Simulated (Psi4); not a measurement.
# MgNH3S (SMILES [NH2][Mg][SH]): SVWN-RPA/aug-cc-pVDZ-DK (sfX2C)

What is the energy difference between two shapes of MgNH3S at SVWN-RPA/aug-cc-pVDZ-DK (sfX2C)? The job is set up through a Python script.

The results are computed with Psi4 1.11.

4 further runs of the same task are left out: 1 that didn't finish, 3 set aside as unsound or not needed.

## 1. The system as given

MgNH3S has 6 atoms, charge 0, and is taken as a singlet. SMILES: `[NH2][Mg][SH]`. The shape is that of a PBE0-D4/def2-TZVP optimisation.

Bond lengths: N1–Mg2 1.879 Å, Mg2–S3 2.290 Å, N1–H4 1.009 Å, N1–H5 1.009 Å, S3–H6 1.345 Å. Angles: N1–Mg2–S3 179.2°, Mg2–N1–H4 126.4°, Mg2–N1–H5 126.4°, Mg2–S3–H6 92.8°, H4–N1–H5 107.3°.

## 2. The energy at SVWN-RPA/aug-cc-pVDZ-DK (sfX2C)

calc.py reads:

```python
import psi4

psi4.set_memory('1600 MB')
psi4.set_num_threads(1)
psi4.set_output_file('psi4.out', False)

m = psi4.geometry("""
0 1
N     -1.031800     0.193600    -1.115500
Mg     0.046800    -0.000500     0.410900
S      1.337700    -0.230500     2.288600
H     -1.178500     1.042600    -1.640300
H     -1.568300    -0.532800    -1.565300
H      2.436200    -0.536400     1.575500
symmetry c1
no_reorient
no_com
""")

options = {'basis': 'aug-cc-pVDZ-DK', 'scf_type': 'pk', 'relativistic': 'x2c'}
psi4.set_options(options)

result, w = psi4.energy('svwn', return_wfn=True)
print('E =', round(result, 9))
```

Command:

```console
python calc.py
```

psi4.out:

```text
[...]
  Running in c1 symmetry.
[...]
  Nuclear repulsion =  107.954577225195209
[...]
  Multiplicity = 1
[...]
  Nalpha       = 19
  Nbeta        = 19
[...]
    Number of basis functions: 104
[...]
    WARNING: The X2C and Dirac Hamiltonians have substatially different eigenvalues!
             This is probably caused by the recontraction of the basis set.
[...]
   @RKS iter   1:  -653.58850905235681    4.57148e-02   1.14820e-02 ADIIS/DIIS
[...]
   @RKS iter  11:  -654.28060237231898   -6.83599e-09   2.48082e-07 DIIS
[...]
    Orbital Energies [Eh]
    ---------------------
    Doubly Occupied:
       1A    -87.979654     2A    -46.080449     3A    -13.840924
       4A     -7.681148     5A     -5.692733     6A     -5.687789
       7A     -5.684217     8A     -2.949770     9A     -1.756803
      10A     -1.755968    11A     -1.749310    12A     -0.736795
      13A     -0.654768    14A     -0.419524    15A     -0.369707
      16A     -0.336340    17A     -0.276618    18A     -0.238281
      19A     -0.215762
[...]
  @RKS Final Energy:  -654.28060237231898
   => Energetics <=
    Nuclear Repulsion Energy =            107.9545772251952087
    One-Electron Energy =               -1123.1863237921752443
    Two-Electron Energy =                 409.2891782522691528
    DFT Exchange-Correlation Energy =     -48.3380340576080485
    Empirical Dispersion Energy =           0.0000000000000000
    VV10 Nonlocal Energy =                  0.0000000000000000
    Total Energy =                       -654.2806023723189810
[...]
 Multipole Moments:
 ------------------------------------------------------------------------------------
     Multipole            Electronic (a.u.)      Nuclear  (a.u.)        Total (a.u.)
 ------------------------------------------------------------------------------------
 L = 1.  Multiply by 2.5417464519 to convert [e a0] to [Debye]
 Dipole X            :        -27.4560351           27.2717716           -0.1842636
 Dipole Y            :          4.4845479           -4.4699582            0.0145897
 Dipole Z            :        -61.3309695           60.6787279           -0.6522416
 Magnitude           :                                                    0.6779270
[...]
```

On the terminal:

```text
E = -654.280602372
```

Wall time 11 s (1 thread of Intel Xeon at 2.60GHz (Ice Lake), shared host); peak memory 0.6 GiB.

## 3. The distorted shape, same level

calc.py reads:

```python
import psi4

psi4.set_memory('1600 MB')
psi4.set_num_threads(1)
psi4.set_output_file('output.dat', False)

mol = psi4.geometry("""
N     -1.96763386     0.34559689    -2.13175280
Mg     0.09250209     0.03078364     0.78425524
S      2.53325157    -0.46020878     4.27124025
H     -2.25718526     1.95064523    -3.10329312
H     -2.95386492    -0.99584598    -2.93950111
H      4.57269692    -1.03986148     2.95783335
units bohr
symmetry c1
no_reorient
no_com
""")

options = {'basis': 'aug-cc-pVDZ-DK', 'scf_type': 'pk', 'relativistic': 'x2c'}
psi4.set_options(options)

energy_value = psi4.energy('svwn')
print(f'svwn energy: {energy_value:.10f} Eh')
```

Command:

```console
python calc.py
```

output.dat:

```text
[...]
  Running in c1 symmetry.
[...]
  Nuclear repulsion =  108.486070067087098
[...]
  Multiplicity = 1
[...]
  Nalpha       = 19
  Nbeta        = 19
[...]
    Number of basis functions: 104
[...]
    WARNING: The X2C and Dirac Hamiltonians have substatially different eigenvalues!
             This is probably caused by the recontraction of the basis set.
[...]
   @RKS iter   1:  -653.58385292267508    6.33869e-02   1.15076e-02 ADIIS/DIIS
[...]
   @RKS iter  11:  -654.27799008091836   -8.29732e-09   2.40443e-07 DIIS
[...]
    Orbital Energies [Eh]
    ---------------------
    Doubly Occupied:
       1A    -87.978389     2A    -46.080814     3A    -13.837123
       4A     -7.680835     5A     -5.692269     6A     -5.687349
       7A     -5.683881     8A     -2.950095     9A     -1.757099
      10A     -1.756345    11A     -1.749621    12A     -0.740165
      13A     -0.659329    14A     -0.423212    15A     -0.373193
      16A     -0.334518    17A     -0.277548    18A     -0.240020
      19A     -0.214544
[...]
  @RKS Final Energy:  -654.27799008091836
   => Energetics <=
    Nuclear Repulsion Energy =            108.4860700670870983
    One-Electron Energy =               -1124.2093088927449571
    Two-Electron Energy =                 409.8055079717990452
    DFT Exchange-Correlation Energy =     -48.3602592270596290
    Empirical Dispersion Energy =           0.0000000000000000
    VV10 Nonlocal Energy =                  0.0000000000000000
    Total Energy =                       -654.2779900809183573
[...]
 Multipole Moments:
 ------------------------------------------------------------------------------------
     Multipole            Electronic (a.u.)      Nuclear  (a.u.)        Total (a.u.)
 ------------------------------------------------------------------------------------
 L = 1.  Multiply by 2.5417464519 to convert [e a0] to [Debye]
 Dipole X            :        -27.3957116           27.2302599           -0.1654517
 Dipole Y            :          4.7210799           -4.6598208            0.0612591
 Dipole Z            :        -60.3401715           59.7436764           -0.5964951
 Magnitude           :                                                    0.6220396
[...]
```

Standard output:

```text
svwn energy: -654.2779900809 Eh
```

It took 11 s on 1 thread of Intel Xeon at 2.60GHz (Ice Lake), shared host; peak memory 0.6 GiB.

## 4. Summary of results

At SVWN-RPA/aug-cc-pVDZ-DK (sfX2C):

| quantity | value |
| --- | --- |
| first shape: total energy | -654.28060 Eh |
| first shape: dipole moment | 1.72 D |
| first shape: HOMO energy | -5.87 eV |
| first shape: LUMO energy | -2.50 eV |
| first shape: HOMO–LUMO gap | 3.37 eV |
| distorted shape: total energy | -654.27799 Eh |
| distorted shape: dipole moment | 1.58 D |
| distorted shape: HOMO energy | -5.84 eV |
| distorted shape: LUMO energy | -2.47 eV |
| distorted shape: HOMO–LUMO gap | 3.36 eV |
| energy change with the atoms displaced | 0.071 eV |

What this shows: With the atoms displaced the energy rises by 0.07 eV (6.9 kJ/mol). The first shape isn't relaxed at this level, so the change isn't measured from a minimum.
